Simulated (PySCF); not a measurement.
Gas-phase reaction: 4 AlCH₃ = 2 Al + C₄H₆ (cyclic) + 2 AlH₃

Method: PySCF energies plus ideal-gas RRHO corrections (1 bar). † marks an energy on the PBE0/def2-TZVP geometry and frequencies; other levels use their own. CCSD(T) freezes the core. 6-31G* has spherical d functions here. Open shells (unrestricted): Al (multiplicity 2, electronic degeneracy 6); the rest are closed-shell singlets. Spin-orbit splitting is ignored; it lowers the true energy and changes the entropy of Al. B3LYP is the form with VWN-RPA correlation. AlCH₃, AlH₃: computed as isolated molecules; such fragments, hydroxides, amides, oligomers or adducts are transient or little studied in the gas. CCSD(T) isn't extrapolated to the basis-set limit; its ΔH°(298 K) is 326.8 kJ in def2-SVP and 358.4 kJ in def2-TZVPP. The harmonic model lacks anharmonicity and excited electronic states, which grow with temperature; levels with a mode under 35 cm⁻¹ are left out.

ΔH° and ΔS° at 298 K: B3LYP/6-31G* 329 kJ, 48 J/K; BLYP/def2-TZVP† 359 kJ, 46 J/K; CCSD(T)/def2-SVP† 327 kJ, 46 J/K.

Task: With the heat capacities included, give log10 K (1 bar) at 500, 800, 1000, 1200, 2000 K from B3LYP/6-31G*, BLYP/def2-TZVP†, CCSD(T)/def2-SVP†.

Result: 
```csv
T (K),B3LYP/6-31G*,BLYP/def2-TZVP†,CCSD(T)/def2-SVP†
500,-31.9,-35.2,-31.8
800,-18.9,-21.1,-19.0
1000,-14.6,-16.4,-14.7
1200,-11.6,-13.2,-11.8
2000,-5.6,-6.6,-5.8
```
